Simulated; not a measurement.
Job for the program: R-CCSD(T)/aug-cc-pV(D+d)Z on SiH4 (SMILES [SiH4]) with ghost functions, monomers drawn apart or pushed together. Files ending in .json are basis or fitting sets from the Basis Set Exchange.

Input:
```yaml
crystal:
  periodic: [false, false, false]
  atoms:
    - {symbol: Si, position_ang: [-0.18064048, -0.03076817, 0.10956112]}
    - {symbol: H, position_ang: [-0.64126556, -1.42512559, 0.28734278]}
    - {symbol: H, position_ang: [-1.04138539, 0.88637235, 0.88805706]}
    - {symbol: H, position_ang: [-0.26707869, 0.32864671, -1.32622388]}
    - {symbol: H, position_ang: [1.22299109, 0.09719007, 0.55753173]}
basis:
  gaussian:
    orbitals: aug-cc-pV_D+d_Z.json
    ghost_atoms:
      - {symbol: C, position_ang: [0.06514673, -1.26572125, 3.14979710]}
      - {symbol: C, position_ang: [0.09974608, 0.01494821, 3.37225728]}
      - {symbol: C, position_ang: [0.13233697, 1.29704301, 3.58153058]}
      - {symbol: H, position_ang: [0.94827827, -1.80431652, 2.82591529]}
      - {symbol: H, position_ang: [-0.84725797, -1.83589841, 3.28034536]}
      - {symbol: H, position_ang: [0.37381236, 1.70375757, 4.55664497]}
      - {symbol: H, position_ang: [-0.08201552, 1.99925302, 2.78406833]}
magnetization: {spin_polarized: false}
correlation: {method: ccsd_t, electrons: outside_noble_gas}
scf: {lower_state_search: off}
```

The head of its log:

```
Functional definition: HF
[...]
these checks for a lower state are left out or cut short: stability, starts, cluster_reference, orbital_swaps, neighbouring_geometries, increment
integrals: 0.54 GiB planned
1391 factors; integrals over basis functions are off by at most 1.1e-3 eV
mean field: 0.41 GiB planned
mean field evaluation 1: about -7924.6974 eV, gradient 9.8e0 eV
mean field evaluation 2: about -7924.6967 eV, gradient 9.8e0 eV
mean field evaluation 4: about -7925.3351 eV, gradient 3.2e-1 eV
mean field evaluation 8: about -7925.3358 eV, gradient 1.4e-5 eV
mean field -7925.33583104 eV, -291.2507198051 hartree, gradient 5.4e-7 eV, S^2 0.000000; 0 other end points of the search recorded, 0 dependent functions left out
5 core orbitals not correlated
reference -7925.33583104 eV, -291.2507198051 hartree; 4, 4 occupied and 164, 164 virtual orbitals, 1391 factors
```

What total energy does the run end on?

-291.4078 hartree (reference determinant -291.2507, T1 diagnostic 0.011).
